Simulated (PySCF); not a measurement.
Consider `C[P@TB6](C)(C)(C)C` (C5H15P). Coordinates in Å; atoms count from 1 in this order:
```
C    -1.9467   -0.2425   -0.1466
P    -0.0149    0.0022   -0.0044
C     0.0032   -0.9292    1.6041
C     1.9220    0.2414    0.1488
C     0.2083   -0.9091   -1.6052
C    -0.2159    1.8481   -0.0119
H    -2.4502    0.1279    0.7475
H    -2.3558    0.2966   -1.0020
H    -2.2110   -1.2943   -0.2635
H     0.8754   -1.5759    1.6484
H    -0.9030   -1.5072    1.7555
H     0.0879   -0.1855    2.3956
H     2.3075    0.9008   -0.6295
H     2.2007    0.6729    1.1105
H     2.4425   -0.7124    0.0558
H    -0.5996   -0.6719   -2.2917
H     1.1695   -0.6970   -2.0629
H     0.1549   -1.9703   -1.3634
H     0.4008    2.2779    0.7736
H     0.1559    2.2063   -0.9707
H    -1.2495    2.1552    0.1111
```

Computed at CAM-B3LYP-D3(BJ)/ma-def2-SVP // GFN2-xTB with PySCF (density fitting, grid level 2). The prefix ma- adds one diffuse s and one diffuse p function on all atoms but H. Thermal corrections: GFN2-xTB frequencies, unscaled, ideal gas at 298.15 K and 1 bar, quasi-RRHO entropy.

Task: What are the vertical and the adiabatic ionisation energy for forming the radical cation?

Result: 7.44 eV vertical and 7.33 eV adiabatic, the latter with zero-point energy.

Task: Where does the unpaired spin of the relaxed radical cation sit?

Result: C1 (methyl carbon) 0.43, C4 (methyl carbon) 0.42, P2 (phosphorus) -0.14, C3 (methyl carbon) 0.12 (intrinsic atomic orbital populations).

Task: What oxidation potential follows in acetonitrile (IEF-PCM), on the absolute scale?

Result: In the gas phase ΔG of oxidation is 7.340 eV, and solvation is -7.2 kJ/mol for the parent and -220.2 kJ/mol for the product, so the absolute potential is 5.13 V. The solvent is electrostatics only, on gas-phase structures; the absolute scale refers to an electron at rest in vacuum.

Task: How far is −ε(HOMO) from the vertical value by ΔSCF?

Result: −ε(HOMO) = 6.84 eV, which is 0.60 eV below the ΔSCF value.

Caveats: ma-def2-SVP is a small basis, whose errors can reach tens of kJ/mol.

Cost: the PySCF run behind this (21 atoms in its input) took 4 min of wall time on one thread of Intel Xeon at 2.7 GHz, with a peak memory of 0.98 GiB. The host was shared with other jobs, which can slow a run.
